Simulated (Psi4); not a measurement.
**CH4S2 (methyl hydrodisulfide) at BHLYP/aug-cc-pVDZ**

Aim: the vertical ionisation energy of CH4S2 (methyl hydrodisulfide) at BHLYP/aug-cc-pVDZ, from 2 runs. 

The results are computed with Psi4 1.11.

1 further run of the same task is left out (set aside as unsound or not needed).

**1. The structure to begin with**

CH4S2 has 7 atoms, charge 0, and is taken as a singlet. As SMILES, `CSS`. The coordinates come from a PBE0-D4/def2-TZVP relaxation. This is one conformer, not always the lowest.

Bond lengths: C1–S2 1.802 Å, S2–S3 2.037 Å, C1–H4 1.090 Å, C1–H5 1.089 Å, C1–H6 1.093 Å, S3–H7 1.349 Å. Angles: C1–S2–S3 103.0°, S2–C1–H4 111.1°, S2–C1–H5 110.8°, S2–C1–H6 106.0°, S2–S3–H7 99.3°, H4–C1–H5 110.4°, H4–C1–H6 109.2°, H5–C1–H6 109.3°.

**2. Energy and forces at BHLYP/aug-cc-pVDZ**

File ch4s2.json:

```json
{
 "schema_name": "qcschema_input",
 "schema_version": 1,
 "molecule": {
  "schema_name": "qcschema_molecule",
  "schema_version": 2,
  "symbols": ["C", "S", "S", "H", "H", "H", "H"],
  "geometry": [-1.43184548, 1.00344457, -0.4809353, 0.77611052, 0.59224017, 2.07983257, 3.66398998, -1.34567397, 0.43047961, -2.21192443, -0.80426744, -1.08489177, -0.53913886, 1.96399236, -2.06754935, -2.95269707, 2.18490135, 0.26418371, 2.81115658, -3.72313841, 0.77214209],
  "molecular_charge": 0,
  "molecular_multiplicity": 1,
  "fix_symmetry": "c1",
  "fix_com": true,
  "fix_orientation": true
 },
 "driver": "gradient",
 "model": {
  "method": "bhhlyp",
  "basis": "aug-cc-pVDZ"
 },
 "keywords": {
  "puream": true,
  "e_convergence": 1e-09,
  "d_convergence": 1e-08,
  "scf_type": "pk",
  "dft_radial_points": 99,
  "dft_spherical_points": 590,
  "scf_properties": ["MAYER_INDICES", "QUADRUPOLE", "DIPOLE"]
 }
}
```

On the command line:

```
$ psi4 --qcschema ch4s2.json -n 1 --memory 1600MB
```

stdout:

```text
[...]
  Running in c1 symmetry.
[...]
  Nuclear repulsion =  150.145612622069592
[...]
  Multiplicity = 1
[...]
  Nalpha       = 21
  Nbeta        = 21
[...]
    Number of basis functions: 113
[...]
   @RKS iter   1:  -836.73072277387485   -1.81384e-01   4.50074e-03 ADIIS/DIIS
[...]
   @RKS iter  12:  -836.87211107162295   -6.82121e-13   1.99027e-09 DIIS
[...]
    Orbital Energies [Eh]
    ---------------------
    Doubly Occupied:
       1A    -90.090378     2A    -90.088206     3A    -10.625953
       4A     -8.360944     5A     -8.358309     6A     -6.218774
       7A     -6.216530     8A     -6.215522     9A     -6.212713
      10A     -6.210524    11A     -6.207453    12A     -0.932961
      13A     -0.831323    14A     -0.703870    15A     -0.523495
      16A     -0.509380    17A     -0.483281    18A     -0.442891
      19A     -0.391898    20A     -0.311869    21A     -0.296303
[...]
  @RKS Final Energy:  -836.87211107162295
   => Energetics <=
    Nuclear Repulsion Energy =            150.1456126220695921
    One-Electron Energy =               -1452.1558702476745566
    Two-Electron Energy =                 495.0870708040412183
    DFT Exchange-Correlation Energy =     -29.9489242500592070
    Empirical Dispersion Energy =           0.0000000000000000
    VV10 Nonlocal Energy =                  0.0000000000000000
    Total Energy =                       -836.8721110716229532
[...]
 Multipole Moments:
 ------------------------------------------------------------------------------------
     Multipole            Electronic (a.u.)      Nuclear  (a.u.)        Total (a.u.)
 ------------------------------------------------------------------------------------
 L = 1.  Multiply by 2.5417464519 to convert [e a0] to [Debye]
 Dipole X            :        -60.1344869           59.5579313           -0.5765555
 Dipole Y            :          6.2212687           -6.4127855           -0.1915168
 Dipole Z            :        -35.5547885           35.1632678           -0.3915207
 Magnitude           :                                                    0.7227610
 L = 2.  Multiply by 1.3450342976 to convert [e a0^2] to [Debye ang]
 Quadrupole XX       :       -284.6347362          258.5401124          -26.0946238
 Quadrupole XY       :         94.8959537          -96.3525019           -1.4565483
[...]
  -Total Gradient:
     Atom            X                  Y                   Z
    ------   -----------------  -----------------  -----------------
       1        0.004408121428    -0.000792361154     0.004967922445
       2        0.006981767071    -0.006734164279    -0.011072873333
       3       -0.011082508660     0.006842418494     0.006455159004
       4       -0.000272140340    -0.000876978056    -0.000154468207
       5        0.000481018167     0.000375319058    -0.000608749072
       6       -0.000626577543     0.000553838905     0.000508479152
       7        0.000108757591     0.000633739078    -0.000094847540
[...]
```

The result, in JSON:

```text
{
 "driver": "gradient",
 "model": {
  "method": "bhhlyp",
  "basis": "aug-cc-pVDZ"
 },
 "success": true,
 "return_result": [0.0044081214278858735, -0.0007923611541502708, 0.0049679224446536885, 0.00698176707067915, -0.006734164278920131, -0.011072873332832078, -0.011082508659843601, 0.006842418494147837, 0.006455159003768744, -0.00027214033988277875, -0.0008769780558398471, -0.00015446820656676852, 0.0004810181668874966, 0.0003753190576134824, -0.0006087490716906174, -0.0006265775425669112, 0.0005538389053481446, 0.0005084791515095888, 0.00010875759052799555, 0.0006337390780882801, -9.484753966495021e-05],
 "properties": {
  "calcinfo_nbasis": 113,
  "calcinfo_nmo": 113,
  "calcinfo_nalpha": 21,
  "calcinfo_nbeta": 21,
  "calcinfo_natom": 7,
  "nuclear_repulsion_energy": 150.1456126220696,
  "return_energy": -836.872111071623,
  "return_gradient": [0.0044081214278858735, -0.0007923611541502708, 0.0049679224446536885, 0.00698176707067915, -0.006734164278920131, -0.011072873332832078, -0.011082508659843601, 0.006842418494147837, 0.006455159003768744, -0.00027214033988277875, -0.0008769780558398471, -0.00015446820656676852, 0.0004810181668874966, 0.0003753190576134824, -0.0006087490716906174, -0.0006265775425669112, 0.0005538389053481446, 0.0005084791515095888, 0.00010875759052799555, 0.0006337390780882801, -9.484753966495021e-05],
  "scf_one_electron_energy": -1452.1558702476746,
  "scf_two_electron_energy": 495.0870708040412,
  "scf_xc_energy": -29.948924250059207,
  "scf_dipole_moment": [-0.5765555313354369, -0.19151679427856738, -0.3915207214356684],
  "scf_total_energy": -836.872111071623,
  "scf_total_gradient": [0.0044081214278858735, -0.0007923611541502708, 0.0049679224446536885, 0.00698176707067915, -0.006734164278920131, -0.011072873332832078, -0.011082508659843601, 0.006842418494147837, 0.006455159003768744, -0.00027214033988277875, -0.0008769780558398471, -0.00015446820656676852, 0.0004810181668874966, 0.0003753190576134824, -0.0006087490716906174, -0.0006265775425669112, 0.0005538389053481446, 0.0005084791515095888, 0.00010875759052799555, 0.0006337390780882801, -9.484753966495021e-05],
  "scf_iterations": 12
 }
}
```

It took 69 s on 1 thread of AMD EPYC 7R43 (Zen 3), shared host; peak memory 0.73 GiB.

**3. The doublet cation at the same level**

File input.in:

```
memory 1.6 GB

molecule {
  1 2
  C     -0.757700     0.531000    -0.254500
  S      0.410700     0.313400     1.100600
  S      1.938900    -0.712100     0.227800
  H     -1.170500    -0.425600    -0.574100
  H     -0.285300     1.039300    -1.094100
  H     -1.562500     1.156200     0.139800
  H      1.487600    -1.970200     0.408600
  symmetry c1
  no_reorient
  no_com
}

set reference uks
set puream true
set e_convergence 1e-09
set d_convergence 1e-08
set scf_type pk
set dft_radial_points 99
set dft_spherical_points 590
set maxiter 100

gradient('bhhlyp/aug-cc-pVDZ')
```

On the command line:

```
$ psi4 -i input.in -o input.out -n 1
```

input.out, shortened:

```text
[...]
  Running in c1 symmetry.
[...]
  Nuclear repulsion =  150.145612430684537
[...]
  Multiplicity = 2
[...]
  Nalpha       = 21
  Nbeta        = 20
[...]
    Number of basis functions: 113
[...]
   @UKS iter   1:  -836.39378712927646    1.55552e-01   4.45488e-03 ADIIS/DIIS
[...]
   @UKS iter  17:  -836.53550937857608   -4.43379e-11   9.45505e-09 DIIS
[...]
   @S^2 Observed:                7.570340139E-01
[...]
  @UKS Final Energy:  -836.53550937857608
   => Energetics <=
    Nuclear Repulsion Energy =            150.1456124306845368
    One-Electron Energy =               -1441.2729698338180242
    Two-Electron Energy =                 484.3712579647478265
    DFT Exchange-Correlation Energy =     -29.7794099401904582
    Empirical Dispersion Energy =           0.0000000000000000
    VV10 Nonlocal Energy =                  0.0000000000000000
    Total Energy =                       -836.5355093785759664
[...]
 Multipole Moments:
 ------------------------------------------------------------------------------------
     Multipole            Electronic (a.u.)      Nuclear  (a.u.)        Total (a.u.)
 ------------------------------------------------------------------------------------
 L = 1.  Multiply by 2.5417464519 to convert [e a0] to [Debye]
 Dipole X            :        -58.9997816           59.5579314            0.5581497
 Dipole Y            :          6.1803670           -6.4127856           -0.2324186
 Dipole Z            :        -34.5094743           35.1632679            0.6537935
 Magnitude           :                                                    0.8905029
[...]
  -Total Gradient:
     Atom            X                  Y                   Z
    ------   -----------------  -----------------  -----------------
       1        0.013265479941    -0.006291202499    -0.007711129501
       2        0.009300542882    -0.002538539416     0.006830595064
       3       -0.019447147424     0.001101492554     0.002732173507
       4       -0.003442476726     0.003876927113    -0.000449029353
       5       -0.006364216307     0.001111226795    -0.000439148983
       6       -0.000708368841     0.000594581098    -0.000369292831
       7        0.007394845295     0.002147074933    -0.000593710660
[...]
```

Run time: 1.7 min. Hardware: 1 thread of AMD EPYC 7R43 (Zen 3), shared host; peak memory 0.73 GiB.

**4. Outcome**

Level: BHLYP/aug-cc-pVDZ.

| quantity | value |
| --- | --- |
| singlet CH4S2: total energy | -836.87211 Eh |
| singlet CH4S2: dipole moment | 1.84 D |
| singlet CH4S2: HOMO energy | -8.06 eV |
| singlet CH4S2: LUMO energy | 0.11 eV |
| singlet CH4S2: HOMO–LUMO gap | 8.17 eV |
| singlet CH4S2: largest force on an atom | 0.757 eV/Å |
| doublet cation: total energy | -836.53551 Eh |
| doublet cation: HOMO energy (highest over α and β) | -14.59 eV |
| doublet cation: LUMO energy (lowest over α and β) | -10.28 eV |
| doublet cation: ⟨S²⟩ | 0.757 |
| doublet cation: largest force on an atom | 1.011 eV/Å |
| vertical ionisation energy (to the doublet cation) | 9.159 eV |

In words: Removing an electron at fixed nuclei costs 9.16 eV (211 kcal/mol). The largest force (singlet CH4S2) is 0.76 eV/Å: the shape isn't a stationary point for this species at this level. −ε(HOMO) before ionisation, 8.06 eV, is 1.10 eV below this ionisation energy.
